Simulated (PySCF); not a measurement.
Compound: C5H8O.
Z-matrix (Å and degrees, PBE0-D3(BJ)/def2-SVP geometry), rows numbered from 1:
```
C 
C   1  1.5377
C   2  1.5093  1  103.63
O   3  1.4169  2  113.61  1    45.43
C   4  1.4182  3   62.20  2   -98.71
C   5  1.5089  3  109.09  4  -106.63
H   1  1.0994  2  112.76  3   152.65
H   1  1.0990  2  109.15  3   -88.11
H   2  1.1036  1  111.67  3  -116.71
H   2  1.1013  1  112.68  3   122.33
H   3  1.0966  2  121.17  1  -169.43
H   5  1.0964  3  122.75  4   102.36
H   6  1.1036  1  111.69  2    87.68
H   6  1.1013  1  112.67  2  -151.36
```

The calculation used delta-SCF UKS SCAN, pcX-2 on the ionised atom, pcseg-1 elsewhere, spin-free X2C in PySCF 2.14.0. Each binding energy is the total energy of the core-ionised species, with the hole localised on one atom, minus that of the ground state; both are solved self-consistently, so orbital relaxation is included.

Some binding energies are withheld.

```json
{"atom(s)": "C1", "bonded to": "2 C and 2 H", "level": "C 1s", "binding energy (eV)": "?"}
{"atom(s)": "C2/C6", "bonded to": "2 C and 2 H", "level": "C 1s", "binding energy (eV)": "290.74"}
{"atom(s)": "C3/C5", "bonded to": "O, 2 C and H", "level": "C 1s", "binding energy (eV)": "291.89"}
{"atom(s)": "O4", "bonded to": "2 C", "level": "O 1s", "binding energy (eV)": "?"}
```

(1) Fill in O 1s for O4.

(2) What is the C 1s binding energy of C1?

Answers

(1) 538.07 eV (epoxide oxygen).

(2) 290.62 eV (ring CH2 carbon). The nearest listed C 1s value is that of C2/C6; the shift against it is -0.12 eV.

The listed C 1s values span 1.27 eV, from C1 (bonded to 2 C and 2 H) to C3/C5 (bonded to O, 2 C and H). The widest gap between neighbouring values is 1.15 eV, between 290.74 and 291.89 eV. Summing the Pauling electronegativity differences to the bonded atoms, each weighted by its formal bond order, gives -0.70 for the lowest site and +0.54 for the highest; no listed site has a larger sum than the highest.

Which photon energy gives electrons from C 1s of C1 a kinetic energy of 150 eV, and what is their de Broglie wavelength?

hν = 290.62 + 150 = 440.62 eV, recoil neglected; λ = 12.264 Å/√(E/eV) = 1.00 Å.

The first atom of each set that the bonding makes equivalent was ionised and stands for the set. Isolated species at its PBE0-D3(BJ)/def2-SVP geometry (one conformer only).

Time and hardware: the PySCF run behind this (14 atoms in its input) needed 30 s of wall time on one thread of Arm Neoverse V1, with a peak memory of 0.62 GiB. The host was shared with other jobs, which can slow a run.
